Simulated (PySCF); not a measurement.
**triplet H3NO at 4 levels**

Aim: a comparison of 4 runs (UHF/3-21G, UB3LYP/def2-TZVPP, UBHLYP/def2-TZVPP, UM06-L/def2-TZVPP) of triplet H3NO. 

Program for the calculation: PySCF 2.14.0.

1 further run of the same task is left out (set aside as unsound or not needed).

## 1. The structure to begin with

H3NO: 5 atoms, total charge 0, spin state triplet. SMILES of the parent species: `NO`. The shape is that of a PBE0-D4/def2-TZVP optimisation. This is one conformer, not always the lowest. That shape belongs to the parent species and isn't relaxed for this state.

Bond lengths: N1–O2 1.422 Å, N1–H3 1.016 Å, N1–H4 1.016 Å, O2–H5 0.960 Å. Angles: N1–O2–H5 102.8°, O2–N1–H3 104.5°, O2–N1–H4 104.5°, H3–N1–H4 106.0°.

## 2. A single-point energy at UHF/3-21G (run 1)

run.py reads:

```python
from pyscf import gto, scf

molecule = gto.M(
    atom='''
N       -0.165120      -0.361290      -0.321170
O        0.364460       0.666040       0.508060
H       -0.162690      -1.190020       0.266770
H       -1.141650      -0.109840      -0.446210
H        1.105010       0.995100      -0.007440
''',
    charge=0,
    basis='3-21g',
    spin=2,
    max_memory=1860,
    verbose=3,
)

hf = scf.UHF(molecule)
hf.conv_tol = 1e-10
hf.kernel()
if not hf.converged:
    hf = hf.newton().run(hf.mo_coeff, hf.mo_occ)

etot = hf.e_tot
print('E(%s) = %.9f' % ('HF', etot))
```

Launch:

```
OMP_NUM_THREADS=1 python run.py
```

Output:

```text
WARN: HOMO 0.155242206900021 >= LUMO -0.271272989768619

converged SCF energy = -130.000275139602  <S^2> = 2.0170117  2S+1 = 3.0113197
E(HF) = -130.000275140
```

Run time: 0.54 s. Hardware: 1 thread of Arm Neoverse V2, shared host; peak memory 0.099 GiB.

## 3. The energy at UB3LYP/def2-TZVPP (run 2)

job.py reads:

```python
from pyscf import gto, dft

mol = gto.M(
    atom=[
    ('N', (-0.165120, -0.361290, -0.321170)),
    ('O', (0.364460, 0.666040, 0.508060)),
    ('H', (-0.162690, -1.190020, 0.266770)),
    ('H', (-1.141650, -0.109840, -0.446210)),
    ('H', (1.105010, 0.995100, -0.007440)),
],
    spin=2,
    verbose=3,
    basis='def2-tzvpp',
    max_memory=1860,
)

mf = dft.UKS(mol)
mf.xc = 'b3lyp'
mf.conv_tol = 1e-10
mf.grids.level = 5
mf.kernel()
if not mf.converged:
    mf = mf.newton().run(mf.mo_coeff, mf.mo_occ)

energy = mf.e_tot
print('E(%s) = %.9f' % ('B3LYP', energy))
```

Launch:

```
OMP_NUM_THREADS=1 python job.py
```

Output:

```text
WARN: HOMO -0.00960131120856732 >= LUMO -0.303565019535505

WARN: HOMO -0.0391602834729605 >= LUMO -0.143285385635098

WARN: HOMO -0.0476816300190611 >= LUMO -0.236752938840851

WARN: HOMO -0.0513734196875959 >= LUMO -0.236515275970667

WARN: HOMO -0.042860612107437 >= LUMO -0.204928501194118

WARN: HOMO -0.0502030328259977 >= LUMO -0.211020163843514

WARN: HOMO -0.0499406885427334 >= LUMO -0.208811835844038

WARN: HOMO -0.0499545999992392 >= LUMO -0.20848568757178

WARN: HOMO -0.0498227131463267 >= LUMO -0.208209809396692

WARN: HOMO -0.0497981937219052 >= LUMO -0.208109160996401

WARN: HOMO -0.0497771633104875 >= LUMO -0.208066753826714

WARN: HOMO -0.0498178282538646 >= LUMO -0.208153744396398

WARN: HOMO -0.0501007837704108 >= LUMO -0.208687122966424

WARN: HOMO -0.0508333121253344 >= LUMO -0.20987663358153

WARN: HOMO -0.0507318430610297 >= LUMO -0.209725352519023

WARN: HOMO -0.0509566393781213 >= LUMO -0.210096355444556

WARN: HOMO -0.0511242199505801 >= LUMO -0.210366410807495

WARN: HOMO -0.0511064772128904 >= LUMO -0.210363529930049

WARN: HOMO -0.0511555106660424 >= LUMO -0.210504289889343

WARN: HOMO -0.0511427937146962 >= LUMO -0.210549115874777

WARN: HOMO -0.0511863905120222 >= LUMO -0.21078511919864

WARN: HOMO -0.0511842620871619 >= LUMO -0.210793058003979

WARN: HOMO -0.0511856938236548 >= LUMO -0.210794749320883

WARN: HOMO -0.0511854973400077 >= LUMO -0.210794746701914

converged SCF energy = -131.540975305401  <S^2> = 2.0060042  2S+1 = 3.0040001
E(B3LYP) = -131.540975305
```

It took 35 s on 1 thread of Arm Neoverse V2, shared host; peak memory 0.52 GiB.

Run 3 isn't shown in full; the table further down has it.

## 4. The energy at UM06-L/def2-TZVPP (run 4)

mol.xyz reads:

```xyz
5

N     -0.165120    -0.361290    -0.321170
O      0.364460     0.666040     0.508060
H     -0.162690    -1.190020     0.266770
H     -1.141650    -0.109840    -0.446210
H      1.105010     0.995100    -0.007440
```

calc.py reads:

```python
from pyscf import gto, dft

mol = gto.M(
    atom='mol.xyz',
    verbose=4,
    basis='def2-tzvpp',
    max_memory=1860,
    spin=2,
)

myscf = dft.UKS(mol)
myscf.xc = 'm06-l'
myscf.conv_tol = 1e-10
myscf.grids.level = 5
myscf.kernel()
if not myscf.converged:
    myscf = myscf.newton().run(myscf.mo_coeff, myscf.mo_occ)

etot = myscf.e_tot
print('E = %.10f Eh' % etot)
```

Launch:

```
OMP_NUM_THREADS=1 python calc.py
```

Output:

```text
PySCF version 2.14.0

[... 54 lines left out ...]
[... the frontier-level lines of each cycle are left out ...]
[... 11 lines left out ...]
[... 11 lines left out ...]
[... 11 lines left out ...]
[... 11 lines left out ...]
[... 11 lines left out ...]
[... 11 lines left out ...]
[... 1 line left out ...]
cycle= 13 E= -131.505212773775  delta_E= -2.52e-09  |g|= 2.08e-05  |ddm|= 0.00119


cycle= 14 E= -131.50521277407  delta_E= -2.95e-10  |g|= 4.07e-06  |ddm|= 0.000429


cycle= 15 E= -131.505212774079  delta_E= -8.38e-12  |g|= 9.76e-07  |ddm|= 1.96e-05


Extra cycle  E= -131.505212774076  delta_E= 2.13e-12  |g|= 1.94e-06  |ddm|= 1.54e-05
converged SCF energy = -131.505212774076  <S^2> = 2.007854  2S+1 = 3.0052314
E = -131.5052127741 Eh
```

Wall time 60 s (1 thread of Arm Neoverse V2, shared host); peak memory 0.58 GiB.

## 5. Overview of the runs

```
run              level  integration grid  energy (Eh)  dipole moment (D)  HOMO energy (eV)   ⟨S²⟩  wall time
  1          UHF/3-21G                 –  -130.000275               2.36             -3.95  2.017     0.54 s
  2  UB3LYP/def2-TZVPP                 5  -131.540975               3.67             -1.39  2.006       35 s
  3  UBHLYP/def2-TZVPP                 5  -131.454776               2.52             -2.33  2.010       34 s
  4  UM06-L/def2-TZVPP                 5  -131.505213               2.86             -0.43  2.008       60 s
```

## 6. Results

| quantity | value |
| --- | --- |
| run 4: total energy | -131.50521 Eh |
| run 4: dipole moment | 2.86 D |
| run 4: HOMO energy (highest over α and β) | -0.43 eV |
| run 4: ⟨S²⟩ | 2.008 |

**Reading.** The dipole moment (its size) runs from 2.36 D (UHF/3-21G) to 3.67 D (UB3LYP/def2-TZVPP). The two ends differ in method and basis. Totals of different functionals can't be ranked against each other. All runs together took 2.2 min, the longest 60 s.
